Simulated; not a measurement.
Born–Oppenheimer molecular dynamics of FH7Si2 (10 atoms, charge 0, multiplicity 1). It starts at the highest image of a converged band. Of that band: Neighbouring images differ by up to 1.3 eV, so the band resolves the path poorly. A vibrational analysis at the climbing image gives one clearly imaginary mode, 1169i cm⁻¹: a first-order saddle point.

Computed with UKS B3LYP-D4/def2-SVP.

| Quantity | Value |
| --- | --- |
| ensemble | NVE (velocity Verlet) |
| time step | 0.5 fs |
| steps asked | 200 |
| starting velocities drawn for | 100 K |
| seed | 9669 |

Frames 2.5 fs apart, positions in Å, forces in eV/Å.

Velocities at 20 fs (Å/ps):

```
Si -1.68 -6.02 1.58
F 4.30 6.83 0.31
H 5.31 8.24 -6.41
H 12.71 5.88 2.36
H -15.63 -0.46 -14.58
H 16.18 33.89 -3.09
Si -2.25 -1.24 -1.23
H 5.85 9.73 11.05
H 7.34 4.06 0.24
H -3.40 12.20 -5.17
```

```xyz
10
Properties=species:S:1:pos:R:3:forces:R:3 time_fs=20 energy_less_start_eV=-0.175 T=270
Si -0.866 0.403 -0.792 -0.58 -1.68 0.89
F 0.442 1.904 -0.561 1.67 0.24 1.21
H -0.643 0.663 -2.210 0.15 0.03 -0.51
H -1.880 1.289 -0.145 0.07 -0.16 -0.04
H -1.469 -1.014 -0.809 -0.01 0.44 0.05
H 0.895 1.256 0.094 -0.78 1.10 -1.13
Si 0.775 -0.741 0.874 -0.37 -0.19 -0.62
H -0.151 -1.085 1.983 -0.07 -0.09 0.06
H 1.132 -1.956 0.065 -0.02 0.11 0.19
H 2.047 -0.254 1.514 -0.05 0.18 -0.11
10
Properties=species:S:1:pos:R:3:forces:R:3 time_fs=22.5 energy_less_start_eV=-0.358 T=445
Si -0.871 0.387 -0.787 -0.34 -1.79 0.24
F 0.456 1.922 -0.558 0.89 1.55 -0.01
H -0.626 0.684 -2.235 0.07 -0.10 0.19
H -1.847 1.299 -0.140 -0.06 -0.08 0.02
H -1.509 -1.002 -0.844 -0.11 0.33 0.04
H 0.916 1.369 0.058 0.24 0.05 0.15
Si 0.769 -0.744 0.871 -0.59 0.07 -0.56
H -0.138 -1.064 2.012 0.00 -0.14 -0.05
H 1.150 -1.944 0.071 0.01 -0.10 0.16
H 2.037 -0.217 1.497 -0.11 0.22 -0.20
10
Properties=species:S:1:pos:R:3:forces:R:3 time_fs=25 energy_less_start_eV=-0.430 T=517
Si -0.876 0.366 -0.782 0.04 -1.44 -0.16
F 0.471 1.945 -0.556 -0.43 2.73 -1.59
H -0.605 0.698 -2.249 0.00 -0.22 0.66
H -1.818 1.304 -0.133 -0.14 -0.01 0.07
H -1.556 -0.972 -0.877 -0.27 -0.02 0.03
H 0.959 1.481 0.038 1.59 -1.14 1.75
Si 0.761 -0.747 0.866 -0.79 0.32 -0.45
H -0.125 -1.051 2.038 0.09 -0.16 -0.16
H 1.169 -1.938 0.086 0.05 -0.29 0.10
H 2.020 -0.168 1.468 -0.14 0.22 -0.24
10
Properties=species:S:1:pos:R:3:forces:R:3 time_fs=27.5 energy_less_start_eV=-0.625 T=705
Si -0.882 0.342 -0.777 0.26 -0.90 -0.01
F 0.487 1.975 -0.558 1.88 0.48 1.25
H -0.583 0.700 -2.227 0.02 -0.24 0.57
H -1.796 1.309 -0.123 -0.11 -0.04 0.06
H -1.618 -0.942 -0.908 -0.34 -0.29 0.03
H 1.070 1.545 0.094 -0.89 0.84 -1.08
Si 0.752 -0.750 0.860 -0.90 0.35 -0.55
H -0.107 -1.048 2.055 0.12 -0.16 -0.16
H 1.190 -1.949 0.108 0.08 -0.27 0.13
H 1.995 -0.106 1.425 -0.11 0.23 -0.24
10
Properties=species:S:1:pos:R:3:forces:R:3 time_fs=30 energy_less_start_eV=-0.812 T=885
Si -0.886 0.316 -0.772 -0.05 -0.99 0.61
F 0.508 2.008 -0.556 2.16 0.30 1.55
H -0.559 0.688 -2.173 0.16 -0.11 0.00
H -1.780 1.310 -0.110 0.01 -0.12 0.00
H -1.700 -0.928 -0.937 -0.20 -0.17 0.06
H 1.141 1.648 0.100 -1.24 0.85 -1.35
Si 0.741 -0.751 0.853 -0.83 0.24 -0.82
H -0.082 -1.054 2.062 0.07 -0.15 -0.05
H 1.216 -1.975 0.138 0.04 -0.05 0.22
H 1.963 -0.029 1.368 -0.12 0.20 -0.22
10
Properties=species:S:1:pos:R:3:forces:R:3 time_fs=32.5 energy_less_start_eV=-0.987 T=1055
Si -0.892 0.288 -0.765 -0.62 -1.41 1.17
F 0.535 2.042 -0.551 -0.91 1.62 -1.43
H -0.526 0.669 -2.119 0.32 0.04 -0.57
H -1.764 1.305 -0.096 0.11 -0.14 -0.04
H -1.793 -0.923 -0.962 0.13 0.16 0.10
H 1.156 1.794 0.043 1.77 -0.58 1.63
Si 0.729 -0.752 0.844 -0.58 0.18 -0.99
H -0.053 -1.068 2.067 -0.01 -0.11 0.09
H 1.244 -2.004 0.181 -0.02 0.17 0.25
H 1.923 0.058 1.298 -0.18 0.06 -0.20
10
Properties=species:S:1:pos:R:3:forces:R:3 time_fs=35 energy_less_start_eV=-1.186 T=1246
Si -0.898 0.258 -0.757 -0.80 -1.42 0.94
F 0.560 2.080 -0.548 0.58 0.82 0.09
H -0.475 0.652 -2.095 0.26 0.00 -0.45
H -1.743 1.292 -0.085 0.12 -0.07 -0.02
H -1.879 -0.909 -0.982 0.39 0.32 0.11
H 1.249 1.919 0.055 0.13 0.00 0.11
Si 0.715 -0.753 0.833 -0.46 0.19 -0.92
H -0.025 -1.089 2.077 -0.01 -0.01 0.12
H 1.272 -2.023 0.238 -0.01 0.26 0.16
H 1.873 0.149 1.216 -0.20 -0.08 -0.13
10
Properties=species:S:1:pos:R:3:forces:R:3 time_fs=37.5 energy_less_start_eV=-1.226 T=1286
Si -0.906 0.224 -0.746 -0.52 -1.05 0.15
F 0.587 2.122 -0.545 2.61 0.44 1.82
H -0.410 0.635 -2.096 -0.01 -0.20 0.18
H -1.714 1.276 -0.075 0.08 0.08 0.03
H -1.942 -0.878 -0.996 0.42 0.19 0.07
H 1.351 2.039 0.078 -2.05 0.18 -1.65
Si 0.700 -0.754 0.820 -0.45 0.25 -0.58
H 0.003 -1.111 2.093 0.04 0.14 0.02
H 1.299 -2.027 0.304 0.07 0.18 -0.03
H 1.812 0.235 1.127 -0.17 -0.21 -0.02
10
Properties=species:S:1:pos:R:3:forces:R:3 time_fs=40 energy_less_start_eV=-1.363 T=1416
Si -0.915 0.188 -0.735 -0.14 -0.55 -0.38
F 0.622 2.164 -0.538 0.02 0.58 -0.23
H -0.345 0.605 -2.088 -0.25 -0.31 0.60
H -1.682 1.264 -0.063 0.06 0.17 0.06
H -1.981 -0.837 -1.005 0.17 -0.16 -0.02
H 1.353 2.168 0.020 0.43 -0.04 0.35
Si 0.684 -0.753 0.806 -0.38 0.28 -0.16
H 0.033 -1.124 2.110 0.05 0.27 -0.10
H 1.330 -2.022 0.369 0.13 0.05 -0.22
H 1.740 0.309 1.036 -0.09 -0.30 0.09
10
Properties=species:S:1:pos:R:3:forces:R:3 time_fs=42.5 energy_less_start_eV=-1.352 T=1407
Si -0.924 0.150 -0.725 0.04 -0.06 -0.34
F 0.656 2.209 -0.531 -1.48 0.28 -1.24
H -0.293 0.558 -2.046 -0.27 -0.24 0.48
H -1.644 1.261 -0.048 0.11 0.12 0.02
H -2.011 -0.805 -1.016 -0.15 -0.47 -0.11
H 1.382 2.299 -0.018 1.82 0.18 1.32
Si 0.667 -0.753 0.791 -0.24 0.10 0.14
H 0.065 -1.121 2.122 0.00 0.33 -0.12
H 1.368 -2.012 0.421 0.11 0.04 -0.33
H 1.663 0.365 0.952 0.05 -0.28 0.19
10
Properties=species:S:1:pos:R:3:forces:R:3 time_fs=45 energy_less_start_eV=-1.337 T=1393
Si -0.934 0.113 -0.715 -0.31 0.09 0.07
F 0.687 2.254 -0.527 2.20 0.87 1.28
H -0.257 0.498 -1.978 -0.06 -0.03 -0.09
H -1.601 1.266 -0.032 0.14 -0.04 -0.07
H -2.048 -0.800 -1.032 -0.16 -0.44 -0.10
H 1.489 2.434 0.002 -1.97 -0.49 -1.27
Si 0.650 -0.752 0.777 0.04 -0.23 0.31
H 0.097 -1.100 2.126 -0.09 0.30 -0.03
H 1.413 -1.999 0.453 -0.01 0.15 -0.36
H 1.590 0.405 0.878 0.21 -0.17 0.24
10
Properties=species:S:1:pos:R:3:forces:R:3 time_fs=47.5 energy_less_start_eV=-1.364 T=1418
Si -0.944 0.075 -0.705 -0.98 -0.08 0.30
F 0.724 2.303 -0.520 1.09 0.66 0.52
H -0.224 0.436 -1.915 0.19 0.16 -0.64
H -1.550 1.267 -0.021 0.09 -0.16 -0.14
H -2.093 -0.820 -1.054 0.14 -0.12 0.03
H 1.503 2.544 -0.037 -0.92 -0.34 -0.55
Si 0.633 -0.751 0.763 0.42 -0.47 0.48
H 0.123 -1.061 2.129 -0.17 0.21 0.09
H 1.457 -1.977 0.465 -0.16 0.24 -0.34
H 1.528 0.435 0.818 0.28 -0.08 0.24
```

Of the whole run (100 fs, mean temperature of the second half 1283 K): The conserved energy stayed within 0.19 meV per atom of its start (net change -0.031 meV per atom), so the integration is sound. The kinetic energy rose, since the run started high on the potential surface and went downhill. It ends in pieces (FH + H6Si2), so much of that is their flight and rotation, not heat. A run of 0.1 ps of so small a system gives no equilibrium averages. The orbitals were unrestricted but ended closed-shell.

The run took 5.5 min on 2 threads of Intel(R) Xeon(R) Platinum 8488C (Sapphire Rapids), on a shared host, peak memory 0.23 GiB.
